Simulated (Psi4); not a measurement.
# HO2 (hydroperoxy): U-r2SCAN/6-311++G(2d,2p) (sweep point 8), part 2 of 2

Psi4 1.11. The steps go on from the part before.

### 3 The quartet, same level

File job.in:

```
memory 1600 MB

molecule {
  0 4
  O     -0.67113623     1.78002752    -0.16752422
  O     -0.46211363    -0.67916757    -0.32586437
  H      1.13324986    -1.10085995     0.49338859
  units au
  symmetry c1
}

set basis 6-311++G(2d,2p)
set reference uks
set puream true
set scf_type pk
set dft_radial_points 99
set dft_spherical_points 590
set maxiter 100

energy('r2scan')
```

Started as:

```sh
$ psi4 -i job.in -o job.out -n 1
```

job.out:

```text
Psi4 1.11 release

   => Loading Basis Set <=

    Name: 6-311++G(2D,2P)
    Role: ORBITAL
    Keyword: BASIS

         ---------------------------------------------------------
                                   SCF
                              UKS Reference
                        1 Threads,   1525 MiB Core
         ---------------------------------------------------------

  ==> Geometry <==

    Molecular point group: c1
    Full point group: Cs

    Geometry (in Bohr), charge = 0, multiplicity = 4:

       Center              X                  Y                   Z               Mass
    ------------   -----------------  -----------------  -----------------  -----------------
         O           -0.110503122958     1.286056107115     0.000000000000    15.994914619570
         O           -0.002322885629    -1.184712918380     0.000000000000    15.994914619570
         H            1.790630631806    -1.608389947920    -0.000000000000     1.007825032230

  Running in c1 symmetry.

  Rotational constants: A =     20.86433  B =      1.15651  C =      1.09577 [cm^-1]
  Rotational constants: A = 625497.01386  B =  34671.27139  C =  32850.37649 [MHz]
  Nuclear repulsion =   32.530556958490422

  Charge       = 0
  Multiplicity = 4
  Electrons    = 17
  Nalpha       = 10
  Nbeta        = 7

  ==> Algorithm <==

  SCF Algorithm Type is PK.
  DIIS enabled.
  MOM disabled.
  Fractional occupation disabled.
  Guess Type is SAD.
  Energy threshold   = 1.00e-06
  Density threshold  = 1.00e-06
  Integral threshold = 1.00e-12

  ==> Primary Basis <==

  Basis Set: 6-311++G(2D,2P)
    Blend: 6-311++G(2D,2P)
    Number of shells: 28
    Number of basis functions: 64
    Number of Cartesian functions: 68
    Spherical Harmonics?: true
    Max angular momentum: 2

  ==> DFT Potential <==

   => LibXC <=

    Version 7.1.2

   => Composite Functional: R2SCAN <=

    r2SCAN Meta-GGA XC Functional  (0.1021/acs.jpclett.0c02405)

    Deriv               =              1
    GGA                 =           TRUE
    Meta                =           TRUE

    Exchange Hybrid     =          FALSE
    MP2 Hybrid          =          FALSE

   => Exchange Functionals <=

    1.0000   XC_MGGA_X_R2SCAN

   => Correlation Functionals <=

    1.0000   XC_MGGA_C_R2SCAN

   => LibXC Density Thresholds  <==

    XC_MGGA_C_R2SCAN:  1.00E-15
    XC_MGGA_X_R2SCAN:  1.00E-11

   => Molecular Quadrature <=

    Radial Scheme          =       TREUTLER
    Pruning Scheme         =           NONE
    Nuclear Scheme         =       TREUTLER

    Blocking Scheme        =         OCTREE
    BS radius alpha        =              1
    Pruning alpha          =              1
    Radial Points          =             99
    Spherical Points       =            590
    Total Points           =         171927
    Total Blocks           =           1340
    Max Points             =            256
    Max Functions          =             64
    Weights Tolerance      =       1.00E-15

  ==> Integral Setup <==

  Using in-core PK algorithm.
   Calculation information:
      Number of atoms:                   3
      Number of AO shells:              28
      Number of primitives:             48
      Number of atomic orbitals:        68
      Number of basis functions:        64

      Integral cutoff                 1.00e-12
      Number of threads:                 1

  Performing in-core PK
  Using 4328480 doubles for integral storage.
  We computed 82586 shell quartets total.
  Whereas there are 82621 unique shell quartets.

  ==> DiskJK: Disk-Based J/K Matrices <==

    J tasked:                  Yes
    K tasked:                   No
    wK tasked:                  No
    Memory [MiB]:              413
    Schwarz Cutoff:          1E-12

  Cached 100.0% of DFT collocation blocks in 0.714 [GiB].

  Minimum eigenvalue in the overlap matrix is 9.5314025188E-04.
  Reciprocal condition number of the overlap matrix is 1.5798452704E-04.
    Using symmetric orthogonalization.

  ==> Pre-Iterations <==

  SCF Guess: Superposition of Atomic Densities via on-the-fly atomic UHF (no occupation information).

   -------------------------
    Irrep   Nso     Nmo
   -------------------------
     A         64      64
   -------------------------
    Total      64      64
   -------------------------

  ==> Iterations <==

                        Total Energy        Delta E     RMS |[F,P]|

   @UKS iter SAD:  -150.53082701125641   -1.50531e+02   0.00000e+00
   @UKS iter   1:  -150.61079465358816   -7.99676e-02   6.76424e-03 DIIS/ADIIS
   @UKS iter   2:  -150.21855903793701    3.92236e-01   1.66184e-02 DIIS/ADIIS
   @UKS iter   3:  -150.64753166363158   -4.28973e-01   3.95046e-03 DIIS/ADIIS
   @UKS iter   4:  -150.64638094764942    1.15072e-03   3.86750e-03 DIIS/ADIIS
   @UKS iter   5:  -150.67832849022415   -3.19475e-02   3.23899e-04 DIIS/ADIIS
   @UKS iter   6:  -150.67846897203935   -1.40482e-04   1.37693e-04 DIIS/ADIIS
   @UKS iter   7:  -150.67850709209105   -3.81201e-05   3.12466e-05 DIIS
   @UKS iter   8:  -150.67850912409205   -2.03200e-06   1.02234e-05 DIIS
   @UKS iter   9:  -150.67850938518174   -2.61090e-07   3.58796e-06 DIIS
   @UKS iter  10:  -150.67850941158818   -2.64064e-08   4.14012e-07 DIIS
  Energy and wave function converged.

  ==> Post-Iterations <==

   Electrons on quadrature grid:
      Nalpha   =   10.0000000410 ; deviation = 4.097e-08
      Nbeta    =    7.0000000048 ; deviation = 4.841e-09
      Ntotal   =   17.0000000458 ; deviation = 4.581e-08

   @Spin Contamination Metric:   1.135616159E-02
   @S^2 Expected:                3.750000000E+00
   @S^2 Observed:                3.761356162E+00
   @S   Expected:                1.500000000E+00
   @S   Observed:                1.500000000E+00

    Orbital Energies [Eh]
    ---------------------

    Alpha Occupied:

       1A    -19.196496     2A    -19.148862     3A     -1.285207
       4A     -0.956728     5A     -0.647693     6A     -0.577782
       7A     -0.563801     8A     -0.435295     9A     -0.371469
      10A     -0.088577

    Alpha Virtual:

      11A     -0.048099    12A      0.067719    13A      0.103910
      14A      0.107488    15A      0.114050    16A      0.159481
      17A      0.180595    18A      0.189667    19A      0.208397
      20A      0.314677    21A      0.449818    22A      0.622873
      23A      0.653868    24A      0.802861    25A      0.868368
      26A      0.875851    27A      0.927716    28A      0.952827
      29A      0.961682    30A      1.168096    31A      1.173862
      32A      1.196101    33A      1.280666    34A      1.381496
      35A      1.413805    36A      1.455539    37A      1.685183
      38A      1.930911    39A      2.069406    40A      2.080610
      41A      2.185911    42A      2.462274    43A      2.692349
      44A      3.768074    45A      3.928278    46A      4.107055
      47A      4.653072    48A      4.701615    49A      4.765652
      50A      4.891647    51A      5.553024    52A      6.164254
      53A      6.482606    54A      6.531008    55A      6.670558
      56A      6.726297    57A      6.751582    58A      6.756451
      59A      6.880689    60A      6.906884    61A      7.061734
      62A      7.386297    63A     49.715742    64A     49.814870

    Beta Occupied:

       1A    -19.140165     2A    -19.117339     3A     -1.205116
       4A     -0.854560     5A     -0.580089     6A     -0.498484
       7A     -0.461303

    Beta Virtual:

       8A     -0.266358     9A     -0.238044    10A     -0.013135
      11A      0.036847    12A      0.111832    13A      0.136687
      14A      0.145025    15A      0.160393    16A      0.206061
      17A      0.212694    18A      0.225535    19A      0.231338
      20A      0.337446    21A      0.491322    22A      0.681103
      23A      0.704900    24A      0.843740    25A      0.918660
      26A      0.948732    27A      1.000491    28A      1.036794
      29A      1.044322    30A      1.214273    31A      1.245902
      32A      1.292050    33A      1.389291    34A      1.463436
      35A      1.510437    36A      1.563725    37A      1.778582
      38A      1.995032    39A      2.162054    40A      2.169421
      41A      2.261018    42A      2.537540    43A      2.738077
      44A      3.830036    45A      3.992294    46A      4.182824
      47A      4.728680    48A      4.840695    49A      4.940753
      50A      5.031206    51A      5.642233    52A      6.255804
      53A      6.711986    54A      6.780204    55A      6.824542
      56A      6.885134    57A      6.903031    58A      6.907171
      59A      6.993537    60A      7.055275    61A      7.170521
      62A      7.483694    63A     49.721260    64A     49.816869

    Final Occupation by Irrep:
              A
    DOCC [     7 ]
    SOCC [     3 ]
    NA   [    10 ]
    NB   [     7 ]

  @UKS Final Energy:  -150.67850941158818

   => Energetics <=

    Nuclear Repulsion Energy =             32.5305569584904219
    One-Electron Energy =                -270.0885781156418943
    Two-Electron Energy =                 104.1705911796435942
    DFT Exchange-Correlation Energy =     -17.2910794340802916
    Empirical Dispersion Energy =           0.0000000000000000
    VV10 Nonlocal Energy =                  0.0000000000000000
    Total Energy =                       -150.6785094115881805

  UHF NO Occupations:
  HONO-2 :    8  A 1.0000000
  HONO-1 :    9  A 1.0000000
  HONO-0 :   10  A 1.0000000
  LUNO+0 :   11  A 0.0021960
  LUNO+1 :   12  A 0.0016202
  LUNO+2 :   13  A 0.0010461
  LUNO+3 :   14  A 0.0004637

Computation Completed

Properties will be evaluated at   0.000000,   0.000000,   0.000000 [a0]

Properties computed using the SCF density matrix

 Multipole Moments:

 ------------------------------------------------------------------------------------
     Multipole            Electronic (a.u.)      Nuclear  (a.u.)        Total (a.u.)
 ------------------------------------------------------------------------------------

 L = 1.  Multiply by 2.5417464519 to convert [e a0] to [Debye]
 Dipole X            :         -1.3795341            0.8880226           -0.4915115
 Dipole Y            :          1.5629799           -0.7976444            0.7653355
 Dipole Z            :         -0.0000000           -0.0000000           -0.0000000
 Magnitude           :                                                    0.9095724

 ------------------------------------------------------------------------------------

	total time  =         15 seconds =       0.25 minutes

    Psi4 run time: 0:00:14.99
```

Wall time 17 s (1 thread of Intel Xeon at 2.70GHz, shared host); peak memory 0.97 GiB.

### 4 Summary of results

This closing draws on all 2 parts.

Level: U-r2SCAN/6-311++G(2d,2p) (sweep point 8).

| quantity | value |
| --- | --- |
| doublet: total energy | -150.89020 Eh |
| doublet: dipole moment | 2.27 D |
| doublet: HOMO energy (highest over α and β) | -6.59 eV |
| doublet: LUMO energy (lowest over α and β) | -4.20 eV |
| doublet: ⟨S²⟩ | 0.754 |
| quartet: total energy | -150.67851 Eh |
| quartet: dipole moment | 2.31 D |
| quartet: HOMO energy (highest over α and β) | -2.41 eV |
| quartet: ⟨S²⟩ | 3.761 |
| vertical energy of the quartet above the doublet | 5.760 eV |

In words: At this shape the quartet lies 5.76 eV (556 kJ/mol) above the doublet.
